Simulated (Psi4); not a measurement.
# CH3NaS (SMILES C[S][Na]): PBE0/cc-pVQZ (density fitting, sweep point 6)

Aim: the energy change on altering one bond length of CH3NaS at PBE0/cc-pVQZ (density fitting, sweep point 6), from 2 runs. 

Program for the calculation: Psi4 1.11.

### Step 1. The structure to begin with

CH3NaS: 6 atoms, total charge 0, spin state singlet. SMILES: `C[S][Na]`. The shape is that of a PBE0-D4/def2-TZVP optimisation.

Bond lengths: C1–S2 1.822 Å, S2–Na3 2.478 Å, C1–H4 1.092 Å, C1–H5 1.092 Å, C1–H6 1.092 Å. Angles: C1–S2–Na3 107.5°, S2–C1–H4 108.5°, S2–C1–H5 112.2°, S2–C1–H6 112.2°, H4–C1–H5 107.6°, H4–C1–H6 107.6°, H5–C1–H6 108.6°.

### Step 2. The energy at PBE0/cc-pVQZ (density fitting, sweep point 6)

Contents of input.inp:

```
memory 1600 mb

molecule {
  0 1
  C     -0.413100     0.331700    -0.391900
  S     -0.168900    -1.222400     0.527100
  Na     2.035300    -1.083000     1.651500
  H     -1.385700     0.292700    -0.886900
  H      0.344900     0.476700    -1.165000
  H     -0.412500     1.204300     0.265200
  symmetry c1
}

set puream true
set scf_type df
set dft_radial_points 99
set dft_spherical_points 590

energy('pbe0/cc-pVQZ')
```

Launch:

```sh
$ psi4 -n 1 input.inp input.out
```

input.out:

```text
[...]
  Running in c1 symmetry.
[...]
  Nuclear repulsion =  100.027039278188283
[...]
  Multiplicity = 1
[...]
  Nalpha       = 18
  Nbeta        = 18
[...]
    Number of basis functions: 263
[...]
   @DF-RKS iter   1:  -599.89480454517707   -2.82060e-01   2.72903e-03 ADIIS/DIIS
[...]
   @DF-RKS iter   9:  -600.17135095260073   -1.20318e-07   2.92537e-07 DIIS
[...]
    Orbital Energies [Eh]
    ---------------------
    Doubly Occupied:
       1A    -88.950568     2A    -38.601209     3A    -10.199035
       4A     -7.906825     5A     -5.844991     6A     -5.839516
       7A     -5.838039     8A     -2.284029     9A     -1.196954
      10A     -1.196250    11A     -1.194030    12A     -0.720356
      13A     -0.565515    14A     -0.389475    15A     -0.388705
      16A     -0.307149    17A     -0.189742    18A     -0.175437
[...]
  @DF-RKS Final Energy:  -600.17135095260073
   => Energetics <=
    Nuclear Repulsion Energy =            100.0270392781882833
    One-Electron Energy =               -1031.9278992109029787
    Two-Electron Energy =                 366.8305283918211330
    DFT Exchange-Correlation Energy =     -35.1010194117072132
    Empirical Dispersion Energy =           0.0000000000000000
    VV10 Nonlocal Energy =                  0.0000000000000000
    Total Energy =                       -600.1713509526006192
[...]
 Multipole Moments:
 ------------------------------------------------------------------------------------
     Multipole            Electronic (a.u.)      Nuclear  (a.u.)        Total (a.u.)
 ------------------------------------------------------------------------------------
 L = 1.  Multiply by 2.5417464519 to convert [e a0] to [Debye]
 Dipole X            :          7.0079431           -4.2214471            2.7864960
 Dipole Y            :         -4.0031262            4.4087439            0.4056177
 Dipole Z            :          5.8253471           -4.5197558            1.3055912
 Magnitude           :                                                    3.1038128
[...]
```

Wall time 65 s (1 thread of Intel Xeon Platinum 8259CL at 2.50GHz (Skylake/Cascade Lake), shared host); peak memory 1.8 GiB.

### Step 3. The distorted shape, same level

Contents of input.dat:

```
memory 1.6 GB

molecule molecule1 {
  C      0.364956     0.362899     0.004088
  S      0.609156    -1.191201     0.923088
  Na     2.813356    -1.051801     2.047488
  H     -1.385700     0.292700    -0.886900
  H      1.122956     0.507899    -0.769012
  H      0.365556     1.235499     0.661188
  symmetry c1
}

set {
  basis                cc-pVQZ
  puream               true
  scf_type             df
  dft_radial_points    99
  dft_spherical_points 590
}

e = energy("pbe0")
```

Launch:

```sh
$ psi4 input.dat output.dat -n 1
```

output.dat:

```text
[...]
  Running in c1 symmetry.
[...]
  Nuclear repulsion =   97.582993596831670
[...]
  Multiplicity = 1
[...]
  Nalpha       = 18
  Nbeta        = 18
[...]
    Number of basis functions: 263
[...]
   @DF-RKS iter   1:  -599.63991221305309   -2.29323e-01   2.99188e-03 DIIS/ADIIS
[...]
   @DF-RKS iter  10:  -600.05190782345630   -5.83941e-08   1.54150e-07 DIIS
[...]
    Orbital Energies [Eh]
    ---------------------
    Doubly Occupied:
       1A    -88.972775     2A    -38.619096     3A    -10.256392
       4A     -7.928318     5A     -5.866377     6A     -5.861606
       7A     -5.859149     8A     -2.301228     9A     -1.214085
      10A     -1.213403    11A     -1.211578    12A     -0.718214
      13A     -0.567416    14A     -0.402845    15A     -0.335606
      16A     -0.282302    17A     -0.193181    18A     -0.191202
[...]
  @DF-RKS Final Energy:  -600.05190782345630
   => Energetics <=
    Nuclear Repulsion Energy =             97.5829935968316704
    One-Electron Energy =               -1026.4819491029738856
    Two-Electron Energy =                 363.8124260502862057
    DFT Exchange-Correlation Energy =     -34.9653783676002377
    Empirical Dispersion Energy =           0.0000000000000000
    VV10 Nonlocal Energy =                  0.0000000000000000
    Total Energy =                       -600.0519078234561903
[...]
 Multipole Moments:
 ------------------------------------------------------------------------------------
     Multipole            Electronic (a.u.)      Nuclear  (a.u.)        Total (a.u.)
 ------------------------------------------------------------------------------------
 L = 1.  Multiply by 2.5417464519 to convert [e a0] to [Debye]
 Dipole X            :          8.3631494           -4.9295221            3.4336273
 Dipole Y            :         -4.2938965            4.3803510            0.0864545
 Dipole Z            :          6.6913924           -4.8801273            1.8112651
 Magnitude           :                                                    3.8830339
[...]
```

It took 70 s on 1 thread of Intel Xeon Platinum 8259CL at 2.50GHz (Skylake/Cascade Lake), shared host; peak memory 1.7 GiB.

### Step 4. Summary of results

At PBE0/cc-pVQZ (density fitting, sweep point 6):

```
                                                         quantity          value
                                        first shape: total energy  -600.17135 Eh
                                       first shape: dipole moment         7.89 D
                                         first shape: HOMO energy       -4.77 eV
                                         first shape: LUMO energy       -1.64 eV
                                       first shape: HOMO–LUMO gap        3.13 eV
                                    distorted shape: total energy  -600.05191 Eh
                                   distorted shape: dipole moment         9.87 D
                                     distorted shape: HOMO energy       -5.20 eV
                                     distorted shape: LUMO energy       -1.87 eV
                                   distorted shape: HOMO–LUMO gap        3.33 eV
energy change with the C1–H4 bond stretched from 1.092 to 1.966 Å       3.250 eV
```

What this shows: One bond (distorted shape) is far stretched, which a spin-restricted single reference describes badly; a broken-symmetry solution may lie lower. With the C1–H4 bond stretched from 1.092 to 1.966 Å the energy rises by 3.25 eV (75 kcal/mol). The first shape isn't relaxed at this level, so the change isn't measured from a minimum. A restricted reference can't describe the breaking bond well at this length.
